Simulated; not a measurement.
Reaction (formal exchange of groups at a C–C bond): `C/C=C/CCl` + `FCF` → `C/C=C/C(F)F` + `CCl`

Calculated with an electronic-structure code (gas phase, PBE0-D4/def2-TZVP geometries, no zero-point term in ΔE). CBS: MP2 limit from def2 TZ/QZ plus the TZ coupled-cluster correction, frozen cores. This one scheme is used for every species. Double bonds are as drawn, so ΔE can hold a change between cis and trans. DFT in def2-TZVPP. One conformer a species, not always the lowest.

```json
{"level": "r2SCAN", "ΔE (kcal/mol)": "-3.2"}
{"level": "HF/def2-QZVPP", "ΔE (kcal/mol)": "-2.8"}
```

Q: What does CCSD(T)/CBS give? (An estimate is asked.)

A: Computed: -2.3 kcal/mol. The listed levels differ from it by -0.9, -0.5 kcal/mol.

Q: What do rigid-rotor, harmonic-oscillator terms from PBE0-D4/def2-TZVP frequencies (298.15 K, 1 bar) make of the CCSD(T)/CBS value? (Best estimate.)

A: Computed: ΔZPE = -0.7 kcal/mol, ΔH = -2.8 kcal/mol, ΔS = -7 J/(mol·K), ΔG = -2.4 kcal/mol.

Largest T1 diagnostic among the species: 0.011.

Leaving LDA and LC-ωPBE aside and taking each functional with its dispersion term where it has one, the values, not all of them listed here, spread over 1.9 kcal/mol, from B97M-V to revPBE-D4. LDA lies −0.9 kcal/mol from PBE without D4. At CCSD(T), def2-SVP lies −0.8 kcal/mol from the extrapolated value and def2-TZVPP +0.0 kcal/mol.

CCSD(T)/CBS has its own doubt, a few kJ/mol and more with outer-core shells, so smaller differences from it don't rank the levels.

Wall-clock times of runs on species here (5 to 12 atoms): revPBE-D4/def2-TZVPP single point (4 runs), 0.4 to 2.1 s each; PBE0-D4/def2-TZVP vibrational analysis (4 runs), 7 s to 2.9 min each. They ran on 2 to 4 threads of Arm Neoverse V1 (where recorded). Some hosts were shared with other jobs. The program was a development build.
